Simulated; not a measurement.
# 1T (CdI2-type) HfSe₂

The numbers are results of RPBE (plane waves, PAW), not measurements.

Run with plane-wave cutoff 520 eV, 12×12×6 k mesh (along the axes of the cell as run), Fermi–Dirac smearing 0.01 eV, scalar-relativistic PAW data made under PBE.

Cell (relaxed at this level):

HfSe₂ has the trigonal space group P-3m1 (No. 164), the CdI2 type structure, Pearson symbol hP3. Cell: a = 3.8140 Å, b = 3.8140 Å, c = 8.2112 Å, α = 90.00°, β = 90.00°, γ = 120.00°. Hf on 1a has 6 Se at 2.709 Å (octahedral). Se on 2d sees 3 Hf at 2.709 Å (trigonal pyramidal). (Neighbours: up to the widest gap in distance over summed covalent radii, below 1.35, at either atom; cation-cation and far metal-metal contacts left out.)

```yaml
band_gap: 0.76 eV
smallest_direct_gap_on_the_k_points_sampled: 1.58 eV
```

Note: for a layered or molecular solid the relaxed cell lies over 5 % above the published volume, where the minimum can be shallow; the cell comes from a level without a dispersion term, which matters for the spacing of layers, chains or molecules.

Spin–orbit coupling is not included.

Static lattice: no zero-point or thermal effects.

It cost around 9 core-minutes (rough) of CPU time.
